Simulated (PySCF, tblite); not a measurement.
# C₂H₆O: protonation, NMR shifts, part 2 of 2

tblite 0.8.0 and PySCF 2.14.0. Atoms count from 0. The steps go on from the part before.

## 12. Protonation: wB97X-D3(BJ)/def2-TZVP

This step combines the energies above: geometries from PBE0-D3(BJ)/def2-SVP, zero-point and thermal terms from PBE0-D3(BJ)/def2-SVP.

The job: settings as JSON, then the geometry in Å.

```
{"job": {"kind": "pa", "geom": {"xc": "PBE0", "basis": "def2-SVP", "d3": "d3bj", "grid": 1}, "hess": 1, "level": {"xc": "wB97X", "basis": "def2-TZVP", "d3": "d3bj"}}, "charge": 0, "multiplicity": 1}
C      1.162377     0.046875    -0.020730
O     -0.011756     0.256250    -0.735645
C     -1.158402    -0.010425     0.004637
H      1.265478    -1.005127     0.315943
H      1.226585     0.694601     0.877603
H      2.009170     0.284192    -0.680260
H     -1.201601    -1.066144     0.342809
H     -2.030973     0.184526    -0.634800
H     -1.233918     0.633139     0.905121
```

Output (the driver's rows laid out field by field):

```text
protonation site by site, wB97X-D3(BJ)/def2-TZVP // PBE0-D3(BJ)/def2-SVP

row 1
  formula                 C2H7O
  charge                  1
  multiplicity            1
  smiles                  C[OH+]C
  kept                    yes
  pieces                  1
  point_group             Cs
  atom                    1
  element                 O
  electronic              827.03
  enthalpy                796.92
  free_energy             769.06
  share_gas               1.0
```

It took 1.9 min on 1 thread of Arm Neoverse V1, shared host; peak memory 0.55 GiB.

Energy given off on adding a proton (kJ/mol, gas phase, 298 K for the thermal columns):

```
site  product  electronic  enthalpy  free energy
  O1  C[OH+]C       827.0     796.9        769.1
```

## 13. NMR shifts: GIAO PBE0/pcSseg-1

The job, as its differences from that of step 12:

```diff
@@ -1,2 +1,2 @@
-{"job": {"kind": "pa", "geom": {"xc": "PBE0", "basis": "def2-SVP", "d3": "d3bj", "grid": 1}, "hess": 1, "level": {"xc": "wB97X", "basis": "def2-TZVP", "d3": "d3bj"}}, "charge": 0, "multiplicity": 1}
+{"job": {"kind": "nmr", "xc": "PBE0", "basis": "pcSseg-1", "pop": false}, "charge": 0, "multiplicity": 1}
 C      1.162377     0.046875    -0.020730
```

Method: GIAO PBE0/pcSseg-1 NMR shielding, non-relativistic, gas phase.

The program printed:

```text
coarse grid: 6984 points
cycle   1  E = -154.7486933758  dE =  1.702e-01  |g| = 4.950e-01  |ddm| = 2.315e+00
cycle   2  E = -154.6999690194  dE =  4.872e-02  |g| = 7.224e-01  |ddm| = 9.544e-01
cycle   3  E = -154.7946182506  dE = -9.465e-02  |g| = 4.682e-02  |ddm| = 5.993e-01
cycle   4  E = -154.7949577144  dE = -3.395e-04  |g| = 1.667e-02  |ddm| = 3.085e-02
cycle   5  E = -154.7950218697  dE = -6.416e-05  |g| = 4.399e-03  |ddm| = 1.425e-02
cycle   6  E = -154.7950261144  dE = -4.245e-06  |g| = 3.089e-04  |ddm| = 3.141e-03
final grid: 65856 points
cycle   7  E = -154.8234776769  dE = -1.167e-05  |g| = 9.645e-03  |ddm| = 1.343e-02
cycle   8  E = -154.8234644138  dE =  1.326e-05  |g| = 1.311e-02  |ddm| = 1.111e-02
cycle   9  E = -154.8234947922  dE = -3.038e-05  |g| = 1.041e-03  |ddm| = 6.741e-03
cycle  10  E = -154.8234950326  dE = -2.403e-07  |g| = 5.310e-05  |ddm| = 8.704e-04
cycle  11  E = -154.8234950332  dE = -5.828e-10  |g| = 1.543e-05  |ddm| = 5.342e-05
converged SCF energy = -154.8234950332

GIAO shielding tensors (ppm)
atom      isotropic    diamagn.    paramagn.     s11        s22        s33       span
  0 C      123.884     245.292    -121.408     93.719     95.996    181.937     88.218
  1 O      335.281     393.744     -58.463    308.462    331.006    366.376     57.914
  2 C      123.875     245.308    -121.432     93.736     95.941    181.949     88.214
  3 H       28.342      29.531      -1.189     24.907     26.350     33.768      8.861
  4 H       28.349      29.514      -1.165     24.920     26.360     33.768      8.848
  5 H       27.632      28.588      -0.956     24.023     25.388     33.486      9.463
  6 H       28.342      29.538      -1.196     24.908     26.349     33.768      8.860
  7 H       27.635      28.594      -0.959     24.032     25.388     33.486      9.454
  8 H       28.350      29.522      -1.172     24.924     26.359     33.768      8.844
```

Run time: 2.7 s. Hardware: 1 thread of Arm Neoverse V1, shared host; peak memory 0.4 GiB.

The references, computed at this level on geometries of the same kind, shield at (ppm): ¹H TMS 31.27, ¹³C TMS 184.4, ¹⁷O H2O 334.6. Their shielding less the atom's gives the shift. The references are single molecules in the gas phase, so shifts against H2O, NH3, PH3, H3PO4 or CFCl3 are not on the usual liquid scales and can be off by tens of ppm. Atoms listed in one row are averaged.

```
                 atoms                              environment  σ (ppm)  δ (ppm)  δ scaled to CDCl3
                C0, C2                methyl carbon bonded to O    123.9     60.5               58.3
H3, H4, H5, H6, H7, H8  hydrogen on a methyl carbon bonded to O    28.11     3.16               3.21
                    O1                             ether oxygen    335.3     -0.7                  –
```

The scaled column applies a straight-line fit of computed shieldings to shifts measured in CDCl3 (root-mean-square error 0.21 ppm for H, 2.0 ppm for C).

## 14. NMR shifts (C2H7O+): GIAO PBE0/pcSseg-1

The job: settings as JSON, then the geometry in Å.

```
{"job": {"kind": "nmr", "xc": "PBE0", "basis": "pcSseg-1", "pop": false}, "charge": 1, "multiplicity": 1}
C      1.269980     0.078097    -0.002457
O     -0.000438     0.365809    -0.678339
C     -1.252383     0.027515     0.008723
H      1.358785    -1.004149     0.159157
H      1.241709     0.633043     0.941511
H      2.059233     0.467691    -0.654866
H     -1.296650    -1.057492     0.170070
H     -2.062369     0.385780    -0.636204
H     -1.237679     0.582645     0.952881
H      0.000780     0.094652    -1.614650
```

Level: GIAO PBE0/pcSseg-1 NMR shielding, non-relativistic, gas phase.

The program printed:

```text
coarse grid: 7600 points
cycle   1  E = -155.0908490110  dE =  4.058e-01  |g| = 2.499e-01  |ddm| = 2.368e+00
cycle   2  E = -155.1007039074  dE = -9.855e-03  |g| = 1.517e-01  |ddm| = 3.208e-01
cycle   3  E = -155.1037560249  dE = -3.052e-03  |g| = 6.527e-02  |ddm| = 8.867e-02
cycle   4  E = -155.1044771842  dE = -7.212e-04  |g| = 1.016e-02  |ddm| = 3.313e-02
cycle   5  E = -155.1044951966  dE = -1.801e-05  |g| = 2.802e-03  |ddm| = 7.504e-03
cycle   6  E = -155.1044970301  dE = -1.834e-06  |g| = 4.399e-04  |ddm| = 2.002e-03
final grid: 71232 points
cycle   7  E = -155.1328974562  dE = -1.689e-05  |g| = 9.833e-03  |ddm| = 1.441e-02
cycle   8  E = -155.1328847831  dE =  1.267e-05  |g| = 1.325e-02  |ddm| = 1.037e-02
cycle   9  E = -155.1329155508  dE = -3.077e-05  |g| = 1.118e-03  |ddm| = 5.870e-03
cycle  10  E = -155.1329158166  dE = -2.658e-07  |g| = 6.978e-05  |ddm| = 6.971e-04
cycle  11  E = -155.1329158175  dE = -9.354e-10  |g| = 1.548e-05  |ddm| = 5.017e-05
converged SCF energy = -155.1329158175

GIAO shielding tensors (ppm)
atom      isotropic    diamagn.    paramagn.     s11        s22        s33       span
  0 C      110.496     248.704    -138.207     72.283     74.248    184.958    112.675
  1 O      311.776     393.798     -82.023    255.788    300.197    379.342    123.555
  2 C      110.478     248.758    -138.280     72.250     74.224    184.960    112.711
  3 H       26.659      28.684      -2.025     23.588     24.368     32.021      8.433
  4 H       26.619      28.389      -1.770     23.713     24.267     31.877      8.164
  5 H       26.272      27.087      -0.814     22.970     23.745     32.102      9.132
  6 H       26.658      28.714      -2.056     23.588     24.367     32.020      8.433
  7 H       26.272      27.126      -0.855     22.970     23.744     32.101      9.131
  8 H       26.619      28.418      -1.799     23.715     24.266     31.876      8.162
  9 H       27.152      30.447      -3.295     16.162     23.811     41.483     25.321
```

Wall time 3.1 s (1 thread of Arm Neoverse V1, shared host); peak memory 0.43 GiB.

Shifts follow as δ = σ(reference) − σ, with reference shieldings (ppm) from runs at the same level and on the same kind of geometry: ¹H TMS 31.27, ¹³C TMS 184.4, ¹⁷O H2O 334.6. The references are single molecules in the gas phase, so shifts against H2O, NH3, PH3, H3PO4 or CFCl3 are not on the usual liquid scales and can be off by tens of ppm. Atoms listed in one row are averaged.

```
                 atoms                          environment  σ (ppm)  δ (ppm)
                C0, C2              carbon bonded to O, 3 H    110.5     73.9
H3, H4, H5, H6, H7, H8     hydrogen on a carbon bonded to O    26.52     4.75
                    H9  hydrogen on an oxygen bonded to 2 C    27.15     4.11
                    O1              oxygen bonded to 2 C, H    311.8     22.8
```

## 15. Spectra of the species

The job: settings as JSON, then the geometry in Å.

```
{"job": {"kind": "pa", "geom": {"xc": "PBE0", "basis": "def2-SVP", "d3": "d3bj", "grid": 1}, "hess": 1, "level": {"xc": "wB97X", "basis": "def2-TZVP", "d3": "d3bj"}, "spectra": true}, "charge": 0, "multiplicity": 1}
C      1.162377     0.046875    -0.020730
O     -0.011756     0.256250    -0.735645
C     -1.158402    -0.010425     0.004637
H      1.265478    -1.005127     0.315943
H      1.226585     0.694601     0.877603
H      2.009170     0.284192    -0.680260
H     -1.201601    -1.066144     0.342809
H     -2.030973     0.184526    -0.634800
H     -1.233918     0.633139     0.905121
```

The program printed:

```text
nmr COC +0: GIAO PBE0/pcSseg-1 NMR shielding, non-relativistic, gas phase
nmr C[OH+]C +1: GIAO PBE0/pcSseg-1 NMR shielding, non-relativistic, gas phase
```

It took 5.8 s on 1 thread of Arm Neoverse V1, shared host; peak memory 0.43 GiB.

This step only lists the spectra that were run on the species above.

## 16. Single point (C₂H₆O): r2SCAN/def2-TZVP

Geometry: PBE0-D3(BJ)/def2-SVP.

The job, as its differences from that of step 15:

```diff
@@ -1,2 +1,2 @@
-{"job": {"kind": "pa", "geom": {"xc": "PBE0", "basis": "def2-SVP", "d3": "d3bj", "grid": 1}, "hess": 1, "level": {"xc": "wB97X", "basis": "def2-TZVP", "d3": "d3bj"}, "spectra": true}, "charge": 0, "multiplicity": 1}
+{"job": {"kind": "sp", "xc": "r2SCAN", "basis": "def2-TZVP", "grid": 3}, "charge": 0, "multiplicity": 1}
 C      1.162377     0.046875    -0.020730
```

The program printed:

```text
coarse grid: 30376 points
cycle   1  E = -154.9277175009  dE =  1.128e-01  |g| = 5.717e-01  |ddm| = 1.911e+00
cycle   2  E = -154.7764880242  dE =  1.512e-01  |g| = 1.053e+00  |ddm| = 1.361e+00
cycle   3  E = -154.9902203632  dE = -2.137e-01  |g| = 8.993e-02  |ddm| = 1.020e+00
cycle   4  E = -154.9915372918  dE = -1.317e-03  |g| = 3.884e-02  |ddm| = 6.111e-02
cycle   5  E = -154.9918820596  dE = -3.448e-04  |g| = 8.122e-03  |ddm| = 2.875e-02
cycle   6  E = -154.9918969003  dE = -1.484e-05  |g| = 7.570e-04  |ddm| = 5.438e-03
cycle   7  E = -154.9918970385  dE = -1.382e-07  |g| = 2.255e-04  |ddm| = 9.233e-04
final grid: 101168 points
cycle   8  E = -154.9924602061  dE = -4.765e-07  |g| = 1.871e-03  |ddm| = 3.089e-03
cycle   9  E = -154.9924589411  dE =  1.265e-06  |g| = 3.251e-03  |ddm| = 2.793e-03
cycle  10  E = -154.9924607261  dE = -1.785e-06  |g| = 1.931e-04  |ddm| = 1.977e-03
cycle  11  E = -154.9924607338  dE = -7.718e-09  |g| = 4.302e-05  |ddm| = 1.562e-04
converged SCF energy = -154.9924607338
```

It took 9.3 s on 1 thread of Arm Neoverse V1, shared host; peak memory 0.48 GiB.

## 17. Single point (C2H7O+): r2SCAN/def2-TZVP

Geometry: PBE0-D3(BJ)/def2-SVP.

The job: settings as JSON, then the geometry in Å.

```
{"job": {"kind": "sp", "xc": "r2SCAN", "basis": "def2-TZVP", "grid": 3}, "charge": 1, "multiplicity": 1}
C      1.269980     0.078097    -0.002457
O     -0.000438     0.365809    -0.678339
C     -1.252383     0.027515     0.008723
H      1.358785    -1.004149     0.159157
H      1.241709     0.633043     0.941511
H      2.059233     0.467691    -0.654866
H     -1.296650    -1.057492     0.170070
H     -2.062369     0.385780    -0.636204
H     -1.237679     0.582645     0.952881
H      0.000780     0.094652    -1.614650
```

The program printed:

```text
coarse grid: 32848 points
cycle   1  E = -155.2867749188  dE =  3.249e-01  |g| = 2.964e-01  |ddm| = 1.916e+00
cycle   2  E = -155.2905674441  dE = -3.793e-03  |g| = 2.727e-01  |ddm| = 3.253e-01
cycle   3  E = -155.3009498560  dE = -1.038e-02  |g| = 9.877e-02  |ddm| = 1.580e-01
cycle   4  E = -155.3027599644  dE = -1.810e-03  |g| = 1.171e-02  |ddm| = 4.775e-02
cycle   5  E = -155.3027865930  dE = -2.663e-05  |g| = 4.638e-03  |ddm| = 1.028e-02
cycle   6  E = -155.3027917476  dE = -5.155e-06  |g| = 7.755e-04  |ddm| = 3.261e-03
final grid: 110976 points
cycle   7  E = -155.3033014272  dE = -2.227e-07  |g| = 2.509e-03  |ddm| = 2.963e-03
cycle   8  E = -155.3032993829  dE =  2.044e-06  |g| = 4.271e-03  |ddm| = 2.640e-03
cycle   9  E = -155.3033024419  dE = -3.059e-06  |g| = 2.438e-04  |ddm| = 1.731e-03
cycle  10  E = -155.3033024548  dE = -1.286e-08  |g| = 4.822e-05  |ddm| = 1.524e-04
cycle  11  E = -155.3033024553  dE = -5.351e-10  |g| = 8.401e-06  |ddm| = 3.052e-05
converged SCF energy = -155.3033024553
```

Run time: 11 s. Hardware: 1 thread of Arm Neoverse V1, shared host; peak memory 0.48 GiB.

## 18. Protonation: r2SCAN/def2-TZVP

This step combines the energies above: geometries from PBE0-D3(BJ)/def2-SVP, zero-point and thermal terms from PBE0-D3(BJ)/def2-SVP.

The job: settings as JSON, then the geometry in Å.

```
{"job": {"kind": "pa", "geom": {"xc": "PBE0", "basis": "def2-SVP", "d3": "d3bj", "grid": 1}, "hess": 1, "level": {"xc": "r2SCAN", "basis": "def2-TZVP", "grid": 3}}, "charge": 0, "multiplicity": 1}
C      1.162377     0.046875    -0.020730
O     -0.011756     0.256250    -0.735645
C     -1.158402    -0.010425     0.004637
H      1.265478    -1.005127     0.315943
H      1.226585     0.694601     0.877603
H      2.009170     0.284192    -0.680260
H     -1.201601    -1.066144     0.342809
H     -2.030973     0.184526    -0.634800
H     -1.233918     0.633139     0.905121
```

Output (the driver's rows laid out field by field):

```text
protonation site by site, r2SCAN/def2-TZVP // PBE0-D3(BJ)/def2-SVP

row 1
  formula                 C2H7O
  charge                  1
  multiplicity            1
  smiles                  C[OH+]C
  kept                    yes
  pieces                  1
  point_group             Cs
  atom                    1
  element                 O
  electronic              816.11
  enthalpy                786.01
  free_energy             758.14
  share_gas               1.0
```

Wall time 21 s (1 thread of Arm Neoverse V1, shared host); peak memory 0.48 GiB.

Energy given off on adding a proton (kJ/mol, gas phase, 298 K for the thermal columns):

```
site  product  electronic  enthalpy  free energy
  O1  C[OH+]C       816.1     786.0        758.1
```

## 19. Outcome

The summary covers parts 1 to 2.

| quantity | value |
| --- | --- |
| strongest single infrared mode (GFN2-xTB) | 2889 cm⁻¹, 130 km/mol |
| zero-point energy (GFN2-xTB) | 48.5 kcal/mol |
| point group | C2v |
| rotational constants (main isotopes) | 40.00, 10.12, 9.01 GHz |
| proton affinity (−ΔH), O1 (wB97X-D3(BJ)/def2-TZVP) | 796.9 kJ/mol |
| ¹³C shifts against TMS (PBE0/pcSseg-1, means over atoms taken as alike) | 60.5 ppm |
| ¹H shifts against TMS (PBE0/pcSseg-1, means over atoms taken as alike) | 3.16 ppm |
| ¹⁷O shifts against H2O (PBE0/pcSseg-1) | -0.7 ppm |
| proton affinity (−ΔH), O1 (r2SCAN/def2-TZVP) | 786.0 kJ/mol |

In words: No mode is imaginary among the 21: a minimum at this level. Unscaled tight-binding wavenumbers are off by several per cent, some by more. Its intensities can rank the bands wrongly. Relaxing lowered the energy by 0.023 eV in 3 steps; the close pair that moved most is C0–O1, from 1.404 to 1.391 Å (PBE0/def2-SVP). The proton affinity (−ΔH) at O1 is 796.9 kJ/mol at wB97X-D3(BJ)/def2-TZVP; zero-point and thermal terms move it by -30.1 kJ/mol from the electronic value. At PBE0/pcSseg-1: The widest tensor belongs to C0, C2: span 88 ppm, with a paramagnetic part of -121 ppm.
